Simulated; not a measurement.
**AlO (oxoaluminum): UBLYP/6-31G**

Aim: the vertical ionisation energy of AlO (oxoaluminum) at UBLYP/6-31G, from 2 runs. 

The results are computed with an electronic-structure code.

**1. The structure to begin with**

AlO has 2 atoms, charge 0, and is taken as a doublet. As SMILES, `[O]=[Al]`. The coordinates come from a PBE0-D4/def2-TZVP relaxation.

Bond lengths: O1–Al2 1.620 Å.

**2. The energy at UBLYP/6-31G**

Input file molecule.yaml:

```yaml
crystal:
  periodic: [false, false, false]
  atoms:
    - {symbol: O, position_ang: [0.000000, -0.000000, -0.024920]}
    - {symbol: Al, position_ang: [-0.000000, 0.000000, 1.594970]}
basis:
  gaussian:
    orbitals: 6-31G
magnetization:
  spin_polarized: true
  initial_magnetization: 1
hamiltonian:
  xc: {name: BLYP}
accuracy: high
```

The run is started by

```
$ dft run molecule.yaml --threads 1 --pin off --max-ram 3480MiB --events-out events.jsonl --progress --plain --runs-dir runs
```

Standard output:

```text
Warning: RAYON_NUM_THREADS=1 ignored (pool sized by the plan → 1); use --threads N
Functional definition: BLYP
  name "BLYP"
  parameter beta = 0.0042
  parameter a = 0.04918
  parameter b = 0.132
  parameter c = 0.2533
  parameter d = 0.349
  exchange = b88_x(beta = beta)
  correlation = lyp_c(a = a, b = b, c = c, d = d)
414 factors; integrals over basis functions are off by at most 2.8e-9 eV
mean field evaluation 1: about -8626.2383 eV, gradient 5.6e1 eV
mean field evaluation 2: about -8409.9277 eV, gradient 1.3e2 eV
mean field evaluation 4: about -8637.1347 eV, gradient 2.8e1 eV
mean field evaluation 8: about -8641.4569 eV, gradient 1.0e-1 eV
mean field evaluation 16: about -8641.4534 eV, gradient 1.2e-4 eV
mean field evaluation 32: about -8640.8313 eV, gradient 2.9e0 eV
mean field -8641.45336599 eV, -317.5675538127 hartree, gradient 9.7e-8 eV, S^2 0.752576; 5 other end points of the search recorded, 0 dependent functions left out
reference -8641.45340128 eV, -317.5675551097 hartree; 11, 10 occupied and 11, 12 virtual orbitals, 414 factors
Total energy: -8641.45340128 eV, -317.5675551097 hartree
```

It took 1.7 s on 1 thread of Intel Xeon Platinum 8488C (Sapphire Rapids), shared host; peak memory 0.12 GiB.

**3. The singlet cation**

molecule.yaml, as its differences from that of step 2:

```diff
@@ -8,5 +8,3 @@
     orbitals: 6-31G
-magnetization:
-  spin_polarized: true
-  initial_magnetization: 1
+total_charge: 1
 hamiltonian:
```

The run is started by

```
$ dft run molecule.yaml --threads 1 --pin off --max-ram 3480MiB --events-out events.jsonl --progress --plain --runs-dir runs
```

Standard output:

```text
Warning: RAYON_NUM_THREADS=1 ignored (pool sized by the plan → 1); use --threads N
Functional definition: BLYP
  name "BLYP"
  parameter beta = 0.0042
  parameter a = 0.04918
  parameter b = 0.132
  parameter c = 0.2533
  parameter d = 0.349
  exchange = b88_x(beta = beta)
  correlation = lyp_c(a = a, b = b, c = c, d = d)
414 factors; integrals over basis functions are off by at most 2.8e-9 eV
mean field evaluation 1: about -8589.9723 eV, gradient 1.3e2 eV
mean field evaluation 2: about -8341.5454 eV, gradient 1.9e2 eV
mean field evaluation 4: about -8617.3966 eV, gradient 6.8e1 eV
mean field evaluation 8: about -8631.3667 eV, gradient 1.5e0 eV
mean field evaluation 16: about -8631.3684 eV, gradient 7.8e-4 eV
mean field evaluation 32: about -8625.9329 eV, gradient 8.7e0 eV
mean field -8631.36842878 eV, -317.1969392060 hartree, gradient 2.6e-9 eV, S^2 0.000000; 3 other end points of the search recorded, 0 dependent functions left out
reference -8631.36846636 eV, -317.1969405870 hartree; 10, 10 occupied and 12, 12 virtual orbitals, 414 factors
Total energy: -8631.36846636 eV, -317.1969405870 hartree
```

Wall time 0.97 s (1 thread of Intel Xeon Platinum 8488C (Sapphire Rapids), shared host).

**4. What came out**

Level: UBLYP/6-31G.

```
                                          quantity          value
                         doublet AlO: total energy  -317.56756 Eh
                                 doublet AlO: ⟨S²⟩          0.753
                      singlet cation: total energy  -317.19694 Eh
vertical ionisation energy (to the singlet cation)      10.085 eV
```

In words: Removing an electron at fixed nuclei costs 10.08 eV (973 kJ/mol).
